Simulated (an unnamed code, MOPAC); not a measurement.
Species: C2H5O2 (charge +1, singlet). SMILES: [OH+]=C(C)O

Atoms: C1, O2, O3, H4, C5, H6, H7, H8, H9. Bonds: C1-O2, C1-O3, C1-C5, O2-H9, O3-H4, C5-H6, C5-H7, C5-H8.

Bond lengths (Å) and angles (degrees) optimised at PM6 with MOPAC; B3LYP/LANL2DZ with the unnamed code; MP2/6-31G* with the unnamed code, each started from the B3LYP-D3(BJ)/def2-TZVP structure (unnamed code) of the last column. A row stands for all coordinates that are equal there; 11 of 19 kinds are shown. 6-31G* holds six Cartesian d functions. No wavenumbers were computed at B3LYP/LANL2DZ, MP2/6-31G*, so these may be saddle points.

| coordinate | PM6 | B3LYP/LANL2DZ | MP2/6-31G* | B3LYP-D3(BJ)/def2-TZVP |
|---|---|---|---|---|
| C1-O2 | 1.321 | 1.318 | 1.294 | 1.285 |
| C1-O3 | 1.306 | 1.302 | 1.282 | 1.275 |
| C1-C5 | 1.455 | 1.487 | 1.478 | 1.473 |
| O2-H9 | 1.027 | 0.986 | 0.984 | 0.974 |
| O3-H4 | 1.040 | 0.992 | 0.990 | 0.979 |
| C5-H6 | 1.116 | 1.099 | 1.094 | 1.091 |
| C5-H7 | 1.121 | 1.091 | 1.089 | 1.087 |
| C5-H8 | 1.116 | 1.099 | 1.096 | 1.097 |
| O2-C1-O3 | 113.7 | 115.8 | 116.7 | 116.8 |
| O2-C1-C5 | 127.4 | 125.2 | 124.5 | 124.3 |
| O3-C1-C5 | 118.9 | 119.0 | 118.8 | 118.9 |

Mean signed difference of all 8 bond lengths from B3LYP-D3(BJ)/def2-TZVP: PM6 0.030 Å, B3LYP/LANL2DZ 0.014 Å, MP2/6-31G* 0.006 Å.
